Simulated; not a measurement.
# C2H4O2: the cost of one run

Method: PBE0-D4/def2-TZVP structures, single points in def2-TZVPP, no counterpoise correction; program: unnamed code, Gaussian basis.

Levels: SPW92, PBE-D4, BLYP-D4, r2SCAN-D4, B97M-V, PBE0-D4, B3LYP-D4, r2SCAN0-D4, BHLYP-D4, CAM-B3LYP-D4, wB97X-V, wB97M-V, B2PLYP, PBE-QIDH, RPA on PBE, Hartree-Fock, MP2, CCSD, CCSD(T).

Correlated methods freeze the cores. B3LYP uses VWN-RPA correlation. B2PLYP carries no dispersion term here.

### Step 1. Starting geometry

The complex: 10 atoms, charge 0, spin multiplicity 1.

Atoms are counted from 1 here; the program's logs count them from 0.

Bond lengths: H1–O2 0.981 Å, O2–C3 1.321 Å, C3–C4 1.489 Å, C3–O5 1.220 Å, C4–H8 1.086 Å, C4–H9 1.092 Å, C4–H10 1.092 Å, H6–F7 0.967 Å. Angles: H1–O2–C3 108.6°, O2–C3–C4 113.3°, O2–C3–O5 123.1°, C4–C3–O5 123.6°, C3–C4–H8 110.0°, C3–C4–H9 109.5°, C3–C4–H10 109.5°, H8–C4–H9 110.3°, H8–C4–H10 110.3°, H9–C4–H10 107.3°.

As a file:

```xyz
10

H    -1.4355   -0.8691   -0.5714
O    -0.6943   -1.0013    0.0580
C     0.0824    0.0672    0.0232
C     1.2491   -0.0216    0.9449
O    -0.1388    1.0281   -0.6947
H    -1.4424    0.7419   -1.5034
F    -2.2136    0.2303   -1.7852
H     1.8465    0.8831    0.8749
H     1.8515   -0.8945    0.6859
H     0.8951   -0.1643    1.9677
```

Its parts: C2H4O2 holds atoms 1, 2, 3, 4, 5, 8, 9, 10; HF holds atoms 6, 7. Each part counts its atoms afresh in its own runs.

### Step 2. Relaxing C2H4O2 alone

relax-a/in.yaml

```yaml
crystal:
  periodic: [false, false, false]
  atoms:
    - {symbol: H, position_ang: [-1.435483, -0.869082, -0.571386]}
    - {symbol: O, position_ang: [-0.694250, -1.001279, 0.057973]}
    - {symbol: C, position_ang: [0.082366, 0.067150, 0.023217]}
    - {symbol: C, position_ang: [1.249070, -0.021597, 0.944899]}
    - {symbol: O, position_ang: [-0.138844, 1.028076, -0.694712]}
    - {symbol: H, position_ang: [1.846544, 0.883076, 0.874914]}
    - {symbol: H, position_ang: [1.851454, -0.894452, 0.685924]}
    - {symbol: H, position_ang: [0.895112, -0.164265, 1.967652]}
basis:
  gaussian: {orbitals: def2-TZVP}
hamiltonian: {xc: pbe0, dispersion: d4}
relax: {f_tol: 0.005, max_steps: 200}
```

Launch:

```console
$ dft run in.yaml --threads 4 --pin off --events-out ev --progress --plain --max-ram 9574MiB
```

**Question.** How long does this run take on 4 threads of Arm Neoverse V1, shared host?

About 8.5 s.
